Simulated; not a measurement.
We consider rock-salt RbCl, described by PBE0 (PAW).

Input file:

Input:
```yaml
crystal:
  lattice:
    - [0.0, 3.3070894661, 3.3070894661]
    - [3.3070894661, 0.0, 3.3070894661]
    - [3.3070894661, 3.3070894661, 0.0]
  atoms:
    - { symbol: Rb, position: [0.0, 0.0, 0.0] }
    - { symbol: Cl, position: [0.5, 0.5, 0.5] }
kpoints:
  mp_grid: { grid: [6, 6, 6] }
hamiltonian:
  xc: pbe0
  pseudopotentials: { kind: paw }
  dispersion: none
scf:
  occupations: { method: gaussian, width: 0.02 }
output:
  forces: true
  stress: true
  eigenvalues: true
basis:
  ecutwfc: 500
  ecutrho_ratio: 4
  xc_grid: 2
magnetization:
  spin_polarized: false
```

How many irreducible k-points, plane waves at Γ does the program set up, and what pressure does the run end with?

16 irreducible k-points, 1837 plane waves at Γ; P = 0.29 GPa, so the cell is compressed and would expand at this level.

From the output:

```
WARN output.stress: scf.convergence.dr2_threshold = 1e-7 eV (the SCF's general default) is looser than the 2e-10 eV advised for a printed stress (1e-10 eV for …
WARN output.stress: scf.exx.energy_threshold = 1e-6 eV is looser than the 2e-8 eV advised for a stress under a hybrid functional (1e-8 eV for each atom of the …
Crystal: 2 atoms, lattice volume = 72.338 Å³
Basis set: ecut = 500 eV, 1837 PW (Γ), exchange–correlation on 72×72×72 points (8 copies of the dense FFT grid, shifted against one another)
Bands: 12, of which v1, the nominal top of the filled ones, is band 8 counted from 1 (7 counted from 0)
Symmetry: 48 space group operations
Space group: Fm-3m (ITA 225), of the structure as read, at distance tolerance 4.2e-5 Å
k-points: 16 of 216
Functional: x = pbe(κ = 0.804, μ = 0.2195149727645171), c = pbe(β = 0.06672455060314922), warm-up for x = 0.75 pbe(κ = 0.804, μ = 0.2195149727645171) + 0.25 exact, c = pbe(β = 0.06672455060314922)
SCF iter   1: F=—  HF=-4350.759349 eV  |F-HF|=—  |Δ(HF+E_count)|=         —  Δρ=9.62e-4  dr2=7.46e-4
SCF iter   2: F=-4350.759156 eV  HF=-4350.759159 eV  |F-HF|=2.79e-6  |Δ(HF+E_count)|=   1.90e-4  Δρ=2.29e-4  dr2=3.00e-5
Crystal: 2 atoms, lattice volume = 72.338 Å³
Initial density: handed on by an earlier stage of this run
Functional: x = 0.75 pbe(κ = 0.804, μ = 0.2195149727645171) + 0.25 exact, c = pbe(β = 0.06672455060314922)
  ...
Crystal: 2 atoms, lattice volume = 72.338 Å³
SCF iter   2: F=—  HF=-4354.078266 eV  |F-HF|=—  |Δ(HF+E_count)|=   6.24e-9  Δρ=6.31e-6  dr2=1.72e-8
SCF iter   3: F=-4354.078266 eV  HF=-4354.078266 eV  |F-HF|=4.65e-9  |Δ(HF+E_count)|=   4.99e-8  Δρ=2.47e-6  dr2=6.92e-9
SCF 3 converged in 3 iterations: F = -4354.078266 eV  dr2 = 6.92e-9
Free energy (F): -4354.078266 eV
Internal energy: -4354.078266 eV  (E = F + TS)
E sigma→0 (E₀):  -4354.078266 eV
Fermi energy:    3.015838 eV
--- Forces (eV/Å), atoms counted from 1 ---
  atom   1  Rb     0.00000000    -0.00000000    -0.00000000
  atom   2  Cl     0.00000000    -0.00000000    -0.00000000
--- Stress (GPa, compression-positive) ---
        0.291758       0.000000      -0.000000
        0.000000       0.291758      -0.000000
        0.000000       0.000000       0.291758
  P = ⅓ Tr σ = 0.2918 GPa (2.918 kbar)
```

The PAW data were made under PBE.

Note: cell and atoms aren't relaxed at this level (pressure 0.3 GPa).

It cost around 100 core-seconds (rough) of CPU time.

The program is a quantum-chemistry and plane-wave code.
